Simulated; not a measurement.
**C₃H₄O₂: geometry at several levels**

Aim: geometry at several levels, for C₃H₄O₂, with the cost of each level.

Program: an electronic-structure code. Level of theory: the levels named in each step. These are calculated values, not measurements.

## 1. The structure to begin with

Bond lengths: C1–C2 1.342 Å, O3–C4 1.174 Å, C4–O5 1.174 Å, C1–H6 1.103 Å, C1–H7 1.102 Å, C2–H8 1.103 Å, C2–H9 1.102 Å. Angles: C1–C2–H8 121.7°, C1–C2–H9 121.9°, H8–C2–H9 116.4°, C2–C1–H6 121.7°, C2–C1–H7 121.9°, H6–C1–H7 116.4°, O3–C4–O5 179.1°.

Coordinates:

```xyz
9

C     0.9953    0.6628   -1.7079
C     1.1086   -0.6740   -1.6938
O    -0.2331   -1.1945    1.2685
C    -0.6492   -0.1189    1.0474
O    -1.0750    0.9562    0.8423
H     1.7341    1.3123   -1.2098
H     0.1589    1.1704   -2.2153
H     0.3703   -1.3235   -2.1926
H     1.9417   -1.1819   -1.1813
```

## 2. Relaxation, HF/STO-3G

The input, input.yaml:

```yaml
crystal:
  periodic: [false, false, false]
  atoms:
    - { symbol: C, position_ang: [0.9953386, 0.66282927, -1.70787844] }
    - { symbol: C, position_ang: [1.10856772, -0.67398411, -1.69379364] }
    - { symbol: O, position_ang: [-0.23310595, -1.19453732, 1.26852797] }
    - { symbol: C, position_ang: [-0.64922252, -0.11885212, 1.04742483] }
    - { symbol: O, position_ang: [-1.07504673, 0.95619699, 0.84232897] }
    - { symbol: H, position_ang: [1.73405967, 1.31233322, -1.20981869] }
    - { symbol: H, position_ang: [0.15894132, 1.17042442, -2.21533013] }
    - { symbol: H, position_ang: [0.37032246, -1.32346804, -2.19260803] }
    - { symbol: H, position_ang: [1.94170543, -1.18189231, -1.18132284] }
basis:
  gaussian: { orbitals: STO-3G }
hamiltonian:
  xc: hf
relax:
  f_tol: 0.002
  max_steps: 150
```

On the command line:

```console
dft run input.yaml --threads 4 --pin off --max-ram 10240MiB --backend cpu --events-out ev --progress --plain --runs-dir out
```

Standard output:

```text
Warning: RAYON_NUM_THREADS=4 ignored (pool sized by the plan → 4); use --threads N
The last accepted step is kept in <dir> (removed where the run ends without a failure and the disk answers)
Engine: dft, x86_64-unknown-linux-gnu
Functional definition: HF
  exchange = exact_x
  correlation = 0
430 factors; integrals over basis functions are off by at most 1.5e-5 eV
mean field evaluation 1: about -7129.2423 eV, gradient 3.8e1 eV
mean field evaluation 2: about -7129.2981 eV, gradient 3.8e1 eV
mean field evaluation 4: about -7133.1391 eV, gradient 1.4e0 eV
mean field evaluation 8: about -7133.1446 eV, gradient 2.1e-5 eV
mean field -7133.14455268 eV, -262.1382272920 hartree, gradient 3.1e-5 eV, S^2 0.000000; 0 other end points of the search recorded, 0 dependent functions left out
[... from here on, the SCF cycles and remarks between the steps are left out, and one step in 2 is shown ...]
relax step   1: F+E_penalty+E_count = -7133.14455268 eV  Δ(F+E_penalty+E_count) = +0.000e0 eV  max|allowed force component| = 1.929e0 eV/Å  Δτ_max = 0.0000 Å  (30 SCF iters, accepted)
relax step   2: F+E_penalty+E_count = -7133.26615982 eV  Δ(F+E_penalty+E_count) = -1.216e-1 eV  max|allowed force component| = 2.082e-1 eV/Å  Δτ_max = 0.1919 Å  (26 SCF iters, accepted)
relax step   4: F+E_penalty+E_count = -7133.26799852 eV  Δ(F+E_penalty+E_count) = -1.839e-3 eV  max|allowed force component| = 4.020e-2 eV/Å  Δτ_max = 0.0204 Å  (27 SCF iters, accepted)
relax step   6: F+E_penalty+E_count = -7133.26821961 eV  Δ(F+E_penalty+E_count) = -8.534e-5 eV  max|allowed force component| = 2.468e-2 eV/Å  Δτ_max = 0.0175 Å  (26 SCF iters, accepted)
relax step   8: F+E_penalty+E_count = -7133.26826652 eV  Δ(F+E_penalty+E_count) = -1.829e-5 eV  max|allowed force component| = 5.558e-3 eV/Å  Δτ_max = 0.0047 Å  (26 SCF iters, accepted)
relax step  10: F+E_penalty+E_count = -7133.26827171 eV  Δ(F+E_penalty+E_count) = +2.065e-6 eV  max|allowed force component| = 8.184e-3 eV/Å  Δτ_max = 0.0120 Å  (27 SCF iters, rejected (line search))
relax step  12: F+E_penalty+E_count = -7133.26826361 eV  Δ(F+E_penalty+E_count) = +1.530e-5 eV  max|allowed force component| = 4.382e-2 eV/Å  Δτ_max = 0.0367 Å  (27 SCF iters, rejected (line search))
relax step  14: F+E_penalty+E_count = -7133.26826252 eV  Δ(F+E_penalty+E_count) = +3.064e-5 eV  max|allowed force component| = 6.892e-2 eV/Å  Δτ_max = 0.0327 Å  (26 SCF iters, rejected (line search))
relax step  16: F+E_penalty+E_count = -7133.26829537 eV  Δ(F+E_penalty+E_count) = +6.511e-6 eV  max|allowed force component| = 5.013e-2 eV/Å  Δτ_max = 0.0244 Å  (26 SCF iters, rejected (line search))
relax step  18: F+E_penalty+E_count = -7133.26830941 eV  Δ(F+E_penalty+E_count) = +3.284e-6 eV  max|allowed force component| = 1.533e-2 eV/Å  Δτ_max = 0.0122 Å  (27 SCF iters, rejected (line search))
relax step  20: F+E_penalty+E_count = -7133.26833011 eV  Δ(F+E_penalty+E_count) = -8.080e-6 eV  max|allowed force component| = 7.475e-3 eV/Å  Δτ_max = 0.0099 Å  (27 SCF iters, accepted)
relax step  22: F+E_penalty+E_count = -7133.26834840 eV  Δ(F+E_penalty+E_count) = -4.101e-6 eV  max|allowed force component| = 3.665e-2 eV/Å  Δτ_max = 0.0157 Å  (26 SCF iters, accepted)
relax step  24: F+E_penalty+E_count = -7133.26836709 eV  Δ(F+E_penalty+E_count) = -9.892e-6 eV  max|allowed force component| = 7.105e-4 eV/Å  Δτ_max = 0.0044 Å  (26 SCF iters, accepted)
relax step  26: F+E_penalty+E_count = -7133.26839308 eV  Δ(F+E_penalty+E_count) = -1.298e-5 eV  max|allowed force component| = 4.543e-3 eV/Å  Δτ_max = 0.0127 Å  (25 SCF iters, accepted)
relax step  28: F+E_penalty+E_count = -7133.23408865 eV  Δ(F+E_penalty+E_count) = +3.432e-2 eV  max|allowed force component| = 1.499e0 eV/Å  Δτ_max = 0.1987 Å  (31 SCF iters, rejected (line search))
relax step  30: F+E_penalty+E_count = -7133.26841312 eV  Δ(F+E_penalty+E_count) = -4.796e-6 eV  max|allowed force component| = 4.033e-3 eV/Å  Δτ_max = 0.0070 Å  (27 SCF iters, accepted)
relax step  32: F+E_penalty+E_count = -7133.26841317 eV  Δ(F+E_penalty+E_count) = -4.526e-8 eV  max|allowed force component| = 3.940e-3 eV/Å  Δτ_max = 0.0003 Å  (26 SCF iters, accepted)
relax step  34: F+E_penalty+E_count = -7133.26825802 eV  Δ(F+E_penalty+E_count) = +1.618e-4 eV  max|allowed force component| = 1.340e-1 eV/Å  Δτ_max = 0.0501 Å  (26 SCF iters, rejected (line search))
relax step  36: F+E_penalty+E_count = -7133.26842660 eV  Δ(F+E_penalty+E_count) = -6.771e-6 eV  max|allowed force component| = 3.919e-4 eV/Å  Δτ_max = 0.0044 Å  (27 SCF iters, accepted)
relax step  38: F+E_penalty+E_count = -7133.26842594 eV  Δ(F+E_penalty+E_count) = +2.083e-5 eV  max|allowed force component| = 5.077e-2 eV/Å  Δτ_max = 0.0203 Å  (26 SCF iters, rejected (line search))
relax step  40: F+E_penalty+E_count = -7133.26841022 eV  Δ(F+E_penalty+E_count) = +5.425e-5 eV  max|allowed force component| = 6.234e-2 eV/Å  Δτ_max = 0.0417 Å  (26 SCF iters, rejected (line search))
relax step  42: F+E_penalty+E_count = -7133.26847650 eV  Δ(F+E_penalty+E_count) = -1.203e-5 eV  max|allowed force component| = 4.648e-3 eV/Å  Δτ_max = 0.0101 Å  (26 SCF iters, accepted)
relax step  44: F+E_penalty+E_count = -7133.26850522 eV  Δ(F+E_penalty+E_count) = -1.622e-5 eV  max|allowed force component| = 3.411e-2 eV/Å  Δτ_max = 0.0189 Å  (25 SCF iters, accepted)
relax step  46: F+E_penalty+E_count = -7133.26854170 eV  Δ(F+E_penalty+E_count) = -2.156e-5 eV  max|allowed force component| = 1.401e-2 eV/Å  Δτ_max = 0.0183 Å  (25 SCF iters, accepted)
relax step  48: F+E_penalty+E_count = -7133.26856605 eV  Δ(F+E_penalty+E_count) = -2.436e-5 eV  max|allowed force component| = 1.583e-2 eV/Å  Δτ_max = 0.0232 Å  (25 SCF iters, accepted)
relax step  50: F+E_penalty+E_count = -7133.26858137 eV  Δ(F+E_penalty+E_count) = -1.532e-5 eV  max|allowed force component| = 1.195e-2 eV/Å  Δτ_max = 0.0113 Å  (26 SCF iters, accepted)
relax step  52: F+E_penalty+E_count = -7133.26859849 eV  Δ(F+E_penalty+E_count) = -1.712e-5 eV  max|allowed force component| = 6.213e-3 eV/Å  Δτ_max = 0.0128 Å  (25 SCF iters, accepted)
relax step  54: F+E_penalty+E_count = -7133.26862216 eV  Δ(F+E_penalty+E_count) = -1.575e-5 eV  max|allowed force component| = 3.048e-2 eV/Å  Δτ_max = 0.0193 Å  (26 SCF iters, accepted)
relax step  56: F+E_penalty+E_count = -7133.26864774 eV  Δ(F+E_penalty+E_count) = -1.665e-5 eV  max|allowed force component| = 5.735e-3 eV/Å  Δτ_max = 0.0122 Å  (25 SCF iters, accepted)
relax step  58: F+E_penalty+E_count = -7133.25970476 eV  Δ(F+E_penalty+E_count) = +8.943e-3 eV  max|allowed force component| = 3.371e-1 eV/Å  Δτ_max = 0.0217 Å  (26 SCF iters, rejected (line search))
relax step  60: F+E_penalty+E_count = -7133.26865713 eV  Δ(F+E_penalty+E_count) = -8.616e-6 eV  max|allowed force component| = 4.146e-2 eV/Å  Δτ_max = 0.0337 Å  (26 SCF iters, accepted)
relax step  62: F+E_penalty+E_count = -7133.26868640 eV  Δ(F+E_penalty+E_count) = -1.106e-5 eV  max|allowed force component| = 9.069e-3 eV/Å  Δτ_max = 0.0113 Å  (26 SCF iters, accepted)
relax step  64: F+E_penalty+E_count = -7133.26870473 eV  Δ(F+E_penalty+E_count) = -1.833e-5 eV  max|allowed force component| = 1.337e-2 eV/Å  Δτ_max = 0.0194 Å  (25 SCF iters, accepted)
relax step  66: F+E_penalty+E_count = -7133.26871438 eV  Δ(F+E_penalty+E_count) = -9.647e-6 eV  max|allowed force component| = 1.714e-2 eV/Å  Δτ_max = 0.0139 Å  (25 SCF iters, accepted)
relax step  68: F+E_penalty+E_count = -7133.26872939 eV  Δ(F+E_penalty+E_count) = -1.501e-5 eV  max|allowed force component| = 1.299e-2 eV/Å  Δτ_max = 0.0135 Å  (25 SCF iters, accepted)
relax step  70: F+E_penalty+E_count = -7133.26874954 eV  Δ(F+E_penalty+E_count) = -1.533e-5 eV  max|allowed force component| = 2.185e-2 eV/Å  Δτ_max = 0.0104 Å  (26 SCF iters, accepted)
relax step  72: F+E_penalty+E_count = -7133.26876899 eV  Δ(F+E_penalty+E_count) = -1.107e-5 eV  max|allowed force component| = 1.228e-2 eV/Å  Δτ_max = 0.0099 Å  (26 SCF iters, accepted)
relax step  74: F+E_penalty+E_count = -7133.26879036 eV  Δ(F+E_penalty+E_count) = -8.492e-6 eV  max|allowed force component| = 1.581e-2 eV/Å  Δτ_max = 0.0006 Å  (26 SCF iters, accepted)
relax step  75: F+E_penalty+E_count = -7133.26879805 eV  Δ(F+E_penalty+E_count) = -7.682e-6 eV  max|allowed force component| = 2.593e-4 eV/Å  Δτ_max = 0.0033 Å  (26 SCF iters, accepted)
[... 2 lines left out ...]
mean field -7133.26879805 eV, -262.1427932250 hartree, gradient 2.1e-5 eV, S^2 0.000000; 1 other end points of the search recorded, 0 dependent functions left out
[... 2 lines left out ...]
Total energy: -7133.26879805 eV, -262.1427932250 hartree
Atom 0 at     1.124443     0.650917    -1.761406 Å, force     0.000021    -0.000255     0.000036 eV/Å
Atom 1 at     1.101202    -0.653208    -1.830347 Å, force    -0.000140     0.000197     0.000029 eV/Å
Atom 2 at    -0.005694    -0.914677     1.691842 Å, force     0.000258     0.000258    -0.000006 eV/Å
Atom 3 at    -0.774256    -0.127966     1.242871 Å, force    -0.000141     0.000004     0.000199 eV/Å
Atom 4 at    -1.546744     0.658481     0.800220 Å, force    -0.000087    -0.000259    -0.000242 eV/Å
Atom 5 at     1.913798     1.186404    -1.250481 Å, force     0.000077     0.000064     0.000015 eV/Å
Atom 6 at     0.356777     1.265956    -2.212264 Å, force     0.000102     0.000219     0.000091 eV/Å
Atom 7 at     0.313040    -1.188612    -2.343201 Å, force    -0.000004    -0.000041    -0.000059 eV/Å
Atom 8 at     1.868995    -1.268246    -1.379705 Å, force    -0.000087    -0.000187    -0.000063 eV/Å
Dipole moment:     0.004098     0.000276    -0.006598 e Å
```

Run time: 29 s. Hardware: 4 threads of Intel Xeon at 2.70GHz, shared host; peak memory 0.1 GiB.

The steps of the relaxation:

```
step  E - E(step 1) (eV)  largest force component (eV/Å)
   1              0.0000                          1.9294
   2             -0.1216                          0.2082
   3             -0.1152                          0.2138
   4             -0.1234                          0.0402
   5             -0.1236                          0.0349
   6             -0.1237                          0.0247
   7             -0.1237                          0.0160
   8             -0.1237                          0.0056
   9             -0.1237                          0.0029
  10             -0.1237                          0.0082
  11             -0.1237                          0.0030
  12             -0.1237                          0.0438
  13             -0.1237                          0.0057
  14             -0.1237                          0.0689
  15             -0.1237                          0.0123
  16             -0.1237                          0.0501
  17             -0.1238                          0.0112
  18             -0.1238                          0.0153
  19             -0.1238                          0.0028
  20             -0.1238                          0.0075
  21             -0.1238                          0.0166
  22             -0.1238                          0.0366
  23             -0.1238                          0.0203
  24             -0.1238                          0.0007
  25             -0.1238                          0.0012
  26             -0.1238                          0.0045
  27             -0.1239                          0.0054
  28             -0.0895                          1.4994
  29             -0.1239                          0.0054
  30             -0.1239                          0.0040
  31             -0.1213                          0.4568
  32             -0.1239                          0.0039
  33             -0.1239                          0.0058
  34             -0.1237                          0.1340
  35             -0.1140                          0.2994
  36             -0.1239                          0.0004
  37             -0.1239                          0.0210
  38             -0.1239                          0.0508
  39             -0.1239                          0.0083
  40             -0.1239                          0.0623
  41             -0.1239                          0.0203
  42             -0.1239                          0.0046
  43             -0.1239                          0.0271
  44             -0.1240                          0.0341
  45             -0.1240                          0.0198
  46             -0.1240                          0.0140
  47             -0.1239                          0.0931
  48             -0.1240                          0.0158
  49             -0.1239                          0.0899
  50             -0.1240                          0.0119
  51             -0.1240                          0.0355
  52             -0.1240                          0.0062
  53             -0.1241                          0.0122
  54             -0.1241                          0.0305
  55             -0.1241                          0.0178
  56             -0.1241                          0.0057
  57             -0.1240                          0.0951
  58             -0.1152                          0.3371
  59             -0.1241                          0.0048
  60             -0.1241                          0.0415
  61             -0.1241                          0.0117
  62             -0.1241                          0.0091
  63             -0.1241                          0.0649
  64             -0.1242                          0.0134
  65             -0.1241                          0.0521
  66             -0.1242                          0.0171
  67             -0.1241                          0.0489
  68             -0.1242                          0.0130
  69             -0.1242                          0.0157
  70             -0.1242                          0.0219
  71             -0.1242                          0.0167
  72             -0.1242                          0.0123
  73             -0.1242                          0.0266
  74             -0.1242                          0.0158
  75             -0.1242                          0.0003
```

Step 1 is the start. Steps 3, 10, 12, 14, 16, 18, 28, 31 and more were tried and not accepted.

Before: Bond lengths: C1–C2 1.342 Å, O3–C4 1.174 Å, C4–O5 1.174 Å, C1–H6 1.103 Å, C1–H7 1.102 Å, C2–H8 1.103 Å, C2–H9 1.102 Å. Angles: C1–C2–H8 121.7°, C1–C2–H9 121.9°, H8–C2–H9 116.4°, C2–C1–H6 121.7°, C2–C1–H7 121.9°, H6–C1–H7 116.4°, O3–C4–O5 179.1°.

After: Bond lengths: C1–C2 1.306 Å, O3–C4 1.188 Å, C4–O5 1.188 Å, C1–H6 1.082 Å, C1–H7 1.082 Å, C2–H8 1.082 Å, C2–H9 1.082 Å. Angles: C1–C2–H8 122.1°, C1–C2–H9 122.2°, H8–C2–H9 115.7°, C2–C1–H6 122.1°, C2–C1–H7 122.2°, H6–C1–H7 115.7°, O3–C4–O5 179.6°.

(Continued in part 2 of 4.)
